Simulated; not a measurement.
We consider rock-salt MgSe, described by G0W0@PBEsol (unnamed code hard PAW, contour deformation, complete-basis limit).

Settings: largest k mesh 10×10×10 (not extrapolated in the mesh).

The cell has the measured lattice: a = b = c = 5.4510 Å, α = β = γ = 90.00°.

Problem. Estimate the band gap that the calculation returns.

Solution. 
* **band gap**: 3.19 eV (indirect)

Note: cell and atoms aren't relaxed at this level; the gap holds a correction of +0.29 eV to the complete basis.

Spin–orbit coupling is not included.

Computed values are for the static lattice.
